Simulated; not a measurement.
## A basis-limit estimate, worked out

An elementary step of CH2ClF2 (charge -1), closed shell ([CH₂ClF ([F][CH2][Cl]) + F]⁻ → [CH₂F₂ ([F][CH2][F]) + Cl]⁻; bonds formed: C2–F4; bonds broken: Cl1–C2). “Start” is the structure reached by relaxing down from the saddle towards the reactants; PBE0-D4/def2-TZVPD structures. The saddle:

| atom | x (Å) | y (Å) | z (Å) |
| --- | --- | --- | --- |
| Cl1 | 0.0527 | -2.1589 | 0.1040 |
| C2 | -0.0206 | -0.0780 | -0.0325 |
| F3 | -0.7098 | 0.0896 | -1.1476 |
| F4 | 0.1970 | 1.9704 | 0.3010 |
| H5 | 1.0378 | 0.0841 | -0.1061 |
| H6 | -0.5572 | 0.0928 | 0.8811 |

Program: an electronic-structure code. Basis: def2-TZVPPD and def2-QZVPPD. Cores are frozen in the correlated methods.

Energies in eV:

| quantity | saddle | start |
| --- | --- | --- |
| Hartree–Fock, triple zeta (X = 3) | -18980.17592 | -18980.48078 |
| Hartree–Fock, quadruple zeta (X = 4) | -18980.75686 | -18981.06088 |
| MP2 correlation, X = 3 | -24.58048 | -24.68566 |
| MP2 correlation, X = 4 | -26.67550 | -26.77640 |
| CCSD(T) correlation, X = 3 | -26.11753 | -26.17630 |

Work out the barrier at the basis limit: extrapolate Hartree–Fock as E(X) = E∞ + A exp(−7.88 √X) and the MP2 correlation as E(X) = E∞ + B X^−2.97 (the exponents that Neese and Valeev fitted for def2-TZVPP and QZVPP, reused here for the diffuse sets), then add CCSD(T) − MP2 in triple zeta.

Each step is linear, so take the differences first (saddle − start): Hartree–Fock 0.30486 (X = 3) and 0.30402 (X = 4); MP2 correlation 0.10518 and 0.10090; CCSD(T) correlation 0.05877.
Two points give E∞ = E(4) + w [E(4) − E(3)], with w = 1/(exp(7.88 (2 − √3)) − 1) = 0.1377 for Hartree–Fock and w = 1/((4/3)^2.97 − 1) = 0.7407 for the correlation.
Hartree–Fock: 0.30402 + 0.1377 × (-0.00084) = 0.3039 eV.
MP2 correlation: 0.10090 + 0.7407 × (-0.00428) = 0.0977 eV.
CCSD(T) − MP2: 0.05877 − 0.10518 = -0.0464 eV.
Sum: 0.3039 + 0.0977 + (-0.0464) = 0.3552 eV, or 8.19 kcal/mol. Plain CCSD(T) in triple zeta gives 0.3636 eV, so the larger basis shifts the result by -0.0084 eV.

T1 diagnostic: at most 0.018.

Labels in which every atom is bracketed show which atoms are joined, not bond orders.

For scale, one of the runs: CCSD(T)/def2-TZVPPD, 202 basis functions, launched by `dft run in.yaml --threads 4 --pin off --events-out ev --progress --plain --max-ram 9574MiB`. Hardware: 4 CPU threads of a Oxide Virtual Turin-like, shared host. Wall time 42 s; peak host memory 2.7 GiB.
